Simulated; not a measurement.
We consider 1T (CdI2-type) SnSe2, described by G0W0@r²SCAN (plane waves, hard PAW, contour deformation).

The same calculation (at the measured cell, 25.743 Å³/atom) with different numerical settings; throughout: k mesh 3×3×2:

```json
[
 {"run": "1", "response cutoff (eV)": "100", "empty bands": "322", "quasiparticle gap on the mesh (eV)": "1.754", "quasiparticle gap at Γ (eV)": "1.831", "rough time": "90 core-s"},
 {"run": "2", "response cutoff (eV)": "150", "empty bands": "592", "quasiparticle gap on the mesh (eV)": "1.792", "quasiparticle gap at Γ (eV)": "1.835", "rough time": "5 core-min"},
 {"run": "3", "response cutoff (eV)": "200", "empty bands": "911", "quasiparticle gap on the mesh (eV)": "1.804", "quasiparticle gap at Γ (eV)": "1.828", "rough time": "10 core-min"},
 {"run": "4", "response cutoff (eV)": "300", "empty bands": "1674", "quasiparticle gap on the mesh (eV)": "1.815", "quasiparticle gap at Γ (eV)": "1.822", "rough time": "50 core-min"}
]
```

In the column quasiparticle gap on the mesh (eV) the first row differs from the last by -0.061 and the next to last by -0.011.

The last row is no converged limit: other settings stay fixed. In particular, the 3×3×2 mesh leaves out the L point, where the conduction band of SnSe2 has its minimum. The gap on the mesh runs from Γ to K instead and is well above the crystal's indirect gap, so the rows show only the effect of the response cutoff and empty bands.

Spin–orbit coupling is not included.

Note: filled d or f shells below the valence bands can shift G0W0 gaps through exchange with them, which wasn't tested here.
